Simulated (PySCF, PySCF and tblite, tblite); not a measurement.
# C₄H₈O: conformers and averaged spectra, part 4 of 4

PySCF and tblite. Atoms count from 0. The steps go on from the part before.

### Step 25. Shieldings, conformer 1: PBE0/pcSseg-1 in water

What the job is given:

```
{"job": {"xc": "PBE0", "basis": "pcSseg-1", "solvent": "water", "kind": "nmr", "pop": false}, "charge": 0, "multiplicity": 1}
C     -1.907695     0.139375    -0.088750
C     -0.540172    -0.208713     0.462201
C      0.556869    -0.181702    -0.583127
C      1.951448    -0.507983    -0.104946
O      0.326158     0.087166    -1.737672
H     -2.197987    -0.559584    -0.886141
H     -2.673575     0.105870     0.699494
H     -1.907551     1.145887    -0.531013
H     -0.532734    -1.211661     0.926501
H     -0.243243     0.477056     1.276374
H      1.977910    -1.509744     0.352060
H      2.651295    -0.466966    -0.948666
H      2.266467     0.205875     0.672720
```

The program printed:

```text
coarse grid: 10392 points
cycle   1  E = -232.0203469540  dE =  4.452e-01  |g| = 7.637e-01  |ddm| = 2.994e+00
cycle   2  E = -231.7794129610  dE =  2.409e-01  |g| = 1.372e+00  |ddm| = 1.827e+00
cycle   3  E = -232.1310357925  dE = -3.516e-01  |g| = 1.407e-01  |ddm| = 1.355e+00
cycle   4  E = -232.1355567645  dE = -4.521e-03  |g| = 3.679e-02  |ddm| = 1.232e-01
cycle   5  E = -232.1358640882  dE = -3.073e-04  |g| = 6.312e-03  |ddm| = 3.003e-02
cycle   6  E = -232.1358722073  dE = -8.119e-06  |g| = 2.270e-03  |ddm| = 5.676e-03
final grid: 99016 points
cycle   7  E = -232.1766330453  dE = -1.285e-05  |g| = 1.254e-02  |ddm| = 2.130e-02
cycle   8  E = -232.1765742929  dE =  5.875e-05  |g| = 2.185e-02  |ddm| = 2.508e-02
cycle   9  E = -232.1766640404  dE = -8.975e-05  |g| = 2.082e-03  |ddm| = 1.634e-02
cycle  10  E = -232.1766649692  dE = -9.288e-07  |g| = 8.802e-05  |ddm| = 1.357e-03
cycle  11  E = -232.1766649703  dE = -1.152e-09  |g| = 5.928e-05  |ddm| = 1.476e-04
cycle  12  E = -232.1766649712  dE = -8.440e-10  |g| = 1.009e-05  |ddm| = 5.425e-05
converged SCF energy = -232.1766649712

GIAO shielding tensors (ppm)
atom      isotropic    diamagn.    paramagn.     s11        s22        s33       span
  0 C      176.300     246.163     -69.863    173.118    173.433    182.348      9.230
  1 C      146.717     253.733    -107.017    121.874    138.893    179.383     57.509
  2 C      -34.158     249.997    -284.155   -112.563    -91.851    101.940    214.503
  3 C      152.796     251.390     -98.594    132.170    133.142    193.075     60.905
  4 O     -287.181     403.573    -690.753   -837.597   -378.830    354.885   1192.482
  5 H       30.342      29.571       0.771     26.512     28.038     36.477      9.965
  6 H       30.363      28.189       2.174     25.810     28.127     37.151     11.342
  7 H       30.361      29.883       0.479     26.543     28.032     36.510      9.966
  8 H       28.733      31.467      -2.733     24.465     29.004     32.731      8.266
  9 H       28.719      31.911      -3.193     24.450     28.997     32.709      8.259
 10 H       28.736      28.922      -0.186     25.566     28.431     32.212      6.646
 11 H       29.471      28.670       0.802     26.093     27.831     34.489      8.396
 12 H       28.746      29.269      -0.522     25.595     28.381     32.264      6.669
```

Run time: 9.2 s. Hardware: 1 thread of Arm Neoverse V1, shared host; peak memory 0.66 GiB.

This run: HOMO -7.33 eV, LUMO -0.26 eV; dipole 3.91 D.

### Step 26. Single-point energy, conformer 1: PBE0/def2-TZVP in water

Changed since step 25:

```diff
@@ -1,2 +1,2 @@
-{"job": {"xc": "PBE0", "basis": "pcSseg-1", "solvent": "water", "kind": "nmr", "pop": false}, "charge": 0, "multiplicity": 1}
+{"job": {"xc": "PBE0", "basis": "def2-TZVP", "solvent": "water", "kind": "sp"}, "charge": 0, "multiplicity": 1}
 C     -1.907695     0.139375    -0.088750
```

The program printed:

```text
coarse grid: 10392 points
cycle   1  E = -232.1788904921  dE =  4.375e-01  |g| = 7.819e-01  |ddm| = 2.498e+00
cycle   2  E = -231.9157166923  dE =  2.632e-01  |g| = 1.427e+00  |ddm| = 3.638e+00
cycle   3  E = -232.2936338206  dE = -3.779e-01  |g| = 1.505e-01  |ddm| = 3.028e+00
cycle   4  E = -232.2986245414  dE = -4.991e-03  |g| = 4.197e-02  |ddm| = 1.191e-01
cycle   5  E = -232.2990187074  dE = -3.942e-04  |g| = 6.322e-03  |ddm| = 3.228e-02
cycle   6  E = -232.2990264693  dE = -7.762e-06  |g| = 2.453e-03  |ddm| = 5.115e-03
final grid: 99016 points
cycle   7  E = -232.2900702450  dE = -4.409e-05  |g| = 1.247e-02  |ddm| = 5.440e-02
cycle   8  E = -232.2900139511  dE =  5.629e-05  |g| = 2.152e-02  |ddm| = 2.682e-02
cycle   9  E = -232.2901000870  dE = -8.614e-05  |g| = 2.289e-03  |ddm| = 1.920e-02
cycle  10  E = -232.2901011494  dE = -1.062e-06  |g| = 1.653e-04  |ddm| = 1.934e-03
cycle  11  E = -232.2901011552  dE = -5.858e-09  |g| = 6.850e-05  |ddm| = 2.330e-04
cycle  12  E = -232.2901011563  dE = -1.070e-09  |g| = 1.681e-05  |ddm| = 7.286e-05
cycle  13  E = -232.2901011564  dE = -6.617e-11  |g| = 2.467e-06  |ddm| = 1.704e-05
converged SCF energy = -232.2901011564
```

Wall time 10 s (1 thread of Arm Neoverse V1, shared host); peak memory 0.82 GiB.

In short: HOMO -7.31 eV, LUMO -0.29 eV; dipole 3.98 D.

### Step 27. Shieldings, conformer 2: PBE0/pcSseg-1 in water

What the job is given:

```
{"job": {"xc": "PBE0", "basis": "pcSseg-1", "solvent": "water", "kind": "nmr", "pop": false}, "charge": 0, "multiplicity": 1}
C      1.647540    -0.108262    -0.196288
C      0.518365     0.285502     0.754265
C     -0.730003     0.669772    -0.016804
C     -1.680866    -0.448439    -0.367827
O     -0.936672     1.812481    -0.347852
H      1.883709     0.720253    -0.880506
H      2.561264    -0.358532     0.362591
H      1.381531    -0.985556    -0.807216
H      0.817329     1.160808     1.349882
H      0.297995    -0.546061     1.443418
H     -2.425242    -0.096410    -1.092914
H     -1.142410    -1.322526    -0.765947
H     -2.196928    -0.782542     0.547469
```

The program printed:

```text
coarse grid: 10392 points
cycle   1  E = -232.0202983886  dE =  4.341e-01  |g| = 7.594e-01  |ddm| = 2.970e+00
cycle   2  E = -231.7843783367  dE =  2.359e-01  |g| = 1.363e+00  |ddm| = 1.688e+00
cycle   3  E = -232.1285858157  dE = -3.442e-01  |g| = 1.422e-01  |ddm| = 1.235e+00
cycle   4  E = -232.1332179227  dE = -4.632e-03  |g| = 3.830e-02  |ddm| = 1.244e-01
cycle   5  E = -232.1335498115  dE = -3.319e-04  |g| = 7.049e-03  |ddm| = 3.054e-02
cycle   6  E = -232.1335603029  dE = -1.049e-05  |g| = 2.404e-03  |ddm| = 6.241e-03
cycle   7  E = -232.1335614931  dE = -1.190e-06  |g| = 5.002e-04  |ddm| = 2.294e-03
final grid: 99016 points
cycle   8  E = -232.1738766861  dE = -1.190e-05  |g| = 1.147e-02  |ddm| = 1.893e-02
cycle   9  E = -232.1738230834  dE =  5.360e-05  |g| = 2.047e-02  |ddm| = 2.089e-02
cycle  10  E = -232.1739029411  dE = -7.986e-05  |g| = 1.774e-03  |ddm| = 1.407e-02
cycle  11  E = -232.1739036016  dE = -6.606e-07  |g| = 1.035e-04  |ddm| = 1.197e-03
cycle  12  E = -232.1739036035  dE = -1.825e-09  |g| = 5.759e-05  |ddm| = 1.303e-04
cycle  13  E = -232.1739036042  dE = -7.868e-10  |g| = 9.448e-06  |ddm| = 5.188e-05
converged SCF energy = -232.1739036042

GIAO shielding tensors (ppm)
atom      isotropic    diamagn.    paramagn.     s11        s22        s33       span
  0 C      171.233     247.265     -76.033    162.920    165.693    185.084     22.164
  1 C      144.453     251.314    -106.861    126.824    131.541    174.995     48.171
  2 C      -37.354     249.697    -287.050   -114.235    -99.229    101.404    215.639
  3 C      153.785     252.241     -98.456    130.292    141.137    189.925     59.633
  4 O     -296.813     402.267    -699.080   -830.050   -379.777    319.388   1149.437
  5 H       30.272      29.666       0.606     26.117     28.547     36.154     10.037
  6 H       29.904      28.355       1.549     26.173     26.924     36.613     10.440
  7 H       29.938      30.039      -0.100     25.749     28.979     35.087      9.337
  8 H       29.446      30.899      -1.453     26.469     27.893     33.975      7.506
  9 H       28.668      31.481      -2.813     25.962     28.011     32.033      6.070
 10 H       29.633      29.029       0.603     26.472     27.731     34.695      8.223
 11 H       28.396      30.343      -1.947     25.081     29.292     30.816      5.735
 12 H       28.892      28.654       0.238     25.838     27.838     33.000      7.162
```

Run time: 9.3 s. Hardware: 1 thread of Arm Neoverse V1, shared host; peak memory 0.66 GiB.

Key values: HOMO -7.27 eV, LUMO -0.36 eV; dipole 3.92 D.

### Step 28. Single-point energy, conformer 2: PBE0/def2-TZVP in water

Changed since step 27:

```diff
@@ -1,2 +1,2 @@
-{"job": {"xc": "PBE0", "basis": "pcSseg-1", "solvent": "water", "kind": "nmr", "pop": false}, "charge": 0, "multiplicity": 1}
+{"job": {"xc": "PBE0", "basis": "def2-TZVP", "solvent": "water", "kind": "sp"}, "charge": 0, "multiplicity": 1}
 C      1.647540    -0.108262    -0.196288
```

The program printed:

```text
coarse grid: 10392 points
cycle   1  E = -232.1802934295  dE =  4.251e-01  |g| = 7.766e-01  |ddm| = 2.492e+00
cycle   2  E = -231.9224562215  dE =  2.578e-01  |g| = 1.418e+00  |ddm| = 3.303e+00
cycle   3  E = -232.2922524998  dE = -3.698e-01  |g| = 1.519e-01  |ddm| = 2.714e+00
cycle   4  E = -232.2973597140  dE = -5.107e-03  |g| = 4.334e-02  |ddm| = 1.236e-01
cycle   5  E = -232.2977821671  dE = -4.225e-04  |g| = 7.010e-03  |ddm| = 3.208e-02
cycle   6  E = -232.2977921015  dE = -9.934e-06  |g| = 2.584e-03  |ddm| = 5.759e-03
final grid: 99016 points
cycle   7  E = -232.2879355680  dE = -3.542e-05  |g| = 1.291e-02  |ddm| = 5.259e-02
cycle   8  E = -232.2878699338  dE =  6.563e-05  |g| = 2.283e-02  |ddm| = 2.613e-02
cycle   9  E = -232.2879672170  dE = -9.728e-05  |g| = 2.168e-03  |ddm| = 1.893e-02
cycle  10  E = -232.2879681656  dE = -9.486e-07  |g| = 1.973e-04  |ddm| = 1.627e-03
cycle  11  E = -232.2879681745  dE = -8.944e-09  |g| = 5.539e-05  |ddm| = 1.853e-04
cycle  12  E = -232.2879681752  dE = -6.796e-10  |g| = 1.693e-05  |ddm| = 6.994e-05
converged SCF energy = -232.2879681752
```

It took 9.4 s on 1 thread of Arm Neoverse V1, shared host; peak memory 0.82 GiB.

This run: HOMO -7.27 eV, LUMO -0.40 eV; dipole 4.01 D.

### Step 29. The ensemble: properties at PBE0/pcSseg-1 in water

What the job is given:

```
{"job": {"study": "conf", "smiles": "CCC(C)=O", "search": {"seed": 3821, "n_embed": 90, "ff_keep": 14, "window": 4.0, "nmax": 5, "temps": [250, 273.15, 298.15, 323.15, 373.15], "t_ref": 298.15, "order": 0.001, "geom": true}, "level": {"nmr": {"xc": "PBE0", "basis": "pcSseg-1", "solvent": "water"}, "sp": {"xc": "PBE0", "basis": "def2-TZVP", "solvent": "water"}}, "kind": "conf"}, "charge": 0, "multiplicity": 1}
C     -1.907695     0.139375    -0.088750
C     -0.540172    -0.208713     0.462201
C      0.556869    -0.181702    -0.583127
C      1.951448    -0.507983    -0.104946
O      0.326158     0.087166    -1.737672
H     -2.197987    -0.559584    -0.886141
H     -2.673575     0.105870     0.699494
H     -1.907551     1.145887    -0.531013
H     -0.532734    -1.211661     0.926501
H     -0.243243     0.477056     1.276374
H      1.977910    -1.509744     0.352060
H      2.651295    -0.466966    -0.948666
H      2.266467     0.205875     0.672720
```

The program printed:

```text
conformer  sym    E(xTB)   E(DFT)   G(298.15 K)  weight  dipole/D
    1     Cs      0.000    0.000    0.000   0.8842    3.978
    2     C1      0.206    1.230    1.204   0.1158    4.008

mean shielding (ppm) by class
class atoms           250 K   273.15 K   298.15 K   323.15 K   373.15 K
  0 C  0            175.925    175.824    175.713    175.602    175.386
  1 C  1            146.549    146.504    146.454    146.405    146.308
  2 C  2            -34.394    -34.458    -34.528    -34.598    -34.734
  3 C  3            152.869    152.888     152.91    152.932    152.974
  4 O  4           -287.893   -288.084   -288.296   -288.508   -288.918
  5 H  5,6,7         30.332     30.326     30.319     30.312     30.298
  6 H  8,9            28.75     28.757     28.764     28.772     28.786
  7 H  10,11,12      28.984     28.984     28.983     28.983     28.983
```

Wall time 38 s (1 thread of Arm Neoverse V1, shared host). This counts the runs that the step sums up.

Against the first level, at 298 K (shifts, ppm; largest changes first):

```
        atoms  PBE0/pcSseg-1  PBE0/pcSseg-1 in water  change
           O4          682.9                   631.5   -51.4
           C2          210.2                   220.0    +9.9
           C3           30.6                    32.6    +2.0
           C1           37.7                    39.0    +1.4
           C0            9.3                     9.8    +0.5
       H8, H9           2.17                    2.48   +0.31
H10, H11, H12           2.07                    2.26   +0.19
   H5, H6, H7           0.99                    0.92   -0.07
```

Weights: from PBE0/def2-TZVP energies 1: 90 %, 2: 10 %; from PBE0/def2-TZVP in water energies 1: 88 %, 2: 12 % (with a dispersion term where the level has one and the same thermal terms, so they don't follow from the SCF energies alone). Times: 42 s and 38 s.

### Step 30. What came out

What follows sums up all 4 parts.

| quantity | value |
| --- | --- |
| conformers | 2; the first in weight is no. 1 (Cs), 90 % at 298 K |
| root-mean-square dipole | 2.86 D |
| averaged 13C shifts (PBE0/pcSseg-1) | 210.2, 37.7, 30.6, 9.3 ppm |
| averaged 1H shifts (PBE0/pcSseg-1) | 2.17, 2.07, 0.99 ppm |

What this shows: Conformer 1 leads with 90 % at 298 K, and its share goes from 94 % at 250 K to 84 % at 373 K. Among conformers over 5 %, C0 differs by 4.9 ppm, while the average moves by 0.5 ppm from 250 to 373 K. Going from PBE0/pcSseg-1 to PBE0/pcSseg-1 in cyclohexane moves O4 most, by 19.1 ppm; the energies behind both averages, dispersion terms included where typed, rank the same conformer first. Between PBE0/pcSseg-1 and PBE0/pcSseg-1 in chloroform, O4 changes most, by 35.4 ppm; the energies behind both averages, dispersion terms included where typed, rank the same conformer first. Going from PBE0/pcSseg-1 to PBE0/pcSseg-1 in acetone moves O4 most, by 48.1 ppm; the energies behind both averages, dispersion terms included where typed, rank the same conformer first. Between PBE0/pcSseg-1 and PBE0/pcSseg-1 in water, O4 changes most, by 51.4 ppm; the energies behind both averages, dispersion terms included where typed, rank the same conformer first.
